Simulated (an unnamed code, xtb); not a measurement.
# Relative energy of two isomers of C4H8ClF

Structure a: `CC(C)(F)CCl`, a singlet. Structure b: `CC[C@](C)(F)Cl`, a singlet. Both are isolated molecules in the gas phase, relaxed with PBE-D3(BJ)/def2-SVP; each stands in its lowest conformer found.

a (Å):

```yaml
atoms:
  - { symbol: C, position_ang: [-0.7906, 1.3894, 0.7031] }
  - { symbol: C, position_ang: [-2.0261, 0.7626, 0.0695] }
  - { symbol: C, position_ang: [-3.1413, 1.7699, -0.1806] }
  - { symbol: C, position_ang: [-1.6882, -0.0618, -1.1845] }
  - { symbol: Cl, position_ang: [-1.0223, 0.9389, -2.5247] }
  - { symbol: F, position_ang: [-2.5217, -0.2113, 0.9686] }
  - { symbol: H, position_ang: [-0.3197, 2.1070, 0.0041] }
  - { symbol: H, position_ang: [-1.0680, 1.9228, 1.6328] }
  - { symbol: H, position_ang: [-0.0500, 0.6050, 0.9550] }
  - { symbol: H, position_ang: [-3.3940, 2.2997, 0.7582] }
  - { symbol: H, position_ang: [-2.8282, 2.5127, -0.9392] }
  - { symbol: H, position_ang: [-4.0493, 1.2522, -0.5478] }
  - { symbol: H, position_ang: [-2.6016, -0.5616, -1.5598] }
  - { symbol: H, position_ang: [-0.9339, -0.8316, -0.9328] }
```

b (Å):

```
atom    x (Å)    y (Å)    z (Å)
   C  -0.7208   1.4646   0.6556
   C  -1.3086   0.9097  -0.6389
   C  -1.4900  -0.6068  -0.6509
   C  -2.1644  -1.1579  -1.8933
  Cl   0.1517  -1.4164  -0.4840
   F  -2.2332  -0.9760   0.4526
   H  -0.6524   2.5691   0.6146
   H   0.2940   1.0573   0.8311
   H  -1.3526   1.1873   1.5215
   H  -0.6843   1.1842  -1.5136
   H  -2.3181   1.3407  -0.8195
   H  -1.5755  -0.9177  -2.7978
   H  -2.2641  -2.2561  -1.8102
   H  -3.1743  -0.7103  -1.9887
```

Energies in hartree; the thermal terms are from GFN2-xTB frequencies at re-optimised GFN2-xTB minima (ideal gas, soft modes damped towards free rotors, one conformer each, 298.15 K, 1 atm) and include the zero-point energy:

|  | a | b |
| --- | --- | --- |
| E, CCSD(T)/def2-SVP | −715.717209 | −715.719804 |
| E, MP2/def2-SVP | −715.626547 | −715.629782 |
| E, MP2/def2-TZVPP | −716.326210 | −716.327380 |
| zero-point energy | 0.112188 | 0.112463 |
| H(298 K) − E | 0.120682 | 0.120964 |
| G(298 K) − E | 0.080374 | 0.080848 |

Question: Correct the CCSD(T) difference for the basis set by the MP2 change, then work out ΔE, ΔE₀, ΔH and ΔG for a → b in kJ/mol (1 Eh = 2625.50 kJ/mol) and the equilibrium ratio [b]/[a].

Answer: 1. Differences b − a: CCSD(T) −0.002595, MP2 in the small set −0.003235, MP2 in the large set −0.001170 Eh.
2. ΔE = −0.002595 + (−0.001170 − (−0.003235)) = −0.000530 Eh = −1.39 kJ/mol.
3. ΔE₀ = ΔE + ΔZPE = −0.000530 + (+0.000275) Eh = −0.67 kJ/mol.
4. ΔH = ΔE + (+0.000282) Eh = −0.65 kJ/mol.
5. ΔG = ΔE + (+0.000474) Eh = −0.15 kJ/mol, so ΔS = (ΔH − ΔG)/T = −1.7 J/(mol K).
6. kT = 0.9442 mEh, so K = [b]/[a] = exp(−ΔG/kT) = exp(+0.06) ≈ 1.1.

The two are too close for this level to say which is favoured. An error of 4 kJ/mol in ΔG would change K by a factor of 5. Mirror images and further conformers aren't counted.

As drawn, both hold the same kinds of bond in the same numbers.

Other levels gave ΔE = −4.5 (GFN2-xTB); −19.6 (HF/STO-3G, GFN2-xTB geometries); −11.3 (r2SCAN-D4/def2-SVP, GFN2-xTB geometries); −12.0 (PBE-D3(BJ)/def2-SVP); −1.8 (HF/def2-SVP); −8.5 (MP2/def2-SVP); −6.8 (CCSD(T)/def2-SVP) kJ/mol. The correlated steps freeze 10 core orbitals. Programs: unnamed code, xtb 6.7.1.

Wall times with 14 atoms in the input: unnamed code (10 runs), 0.3 to 25 s each. They ran on 2 threads of Intel Xeon at 2.7 GHz. The times give a sense of scale. The hosts were shared with other jobs. The unnamed code was a development build.
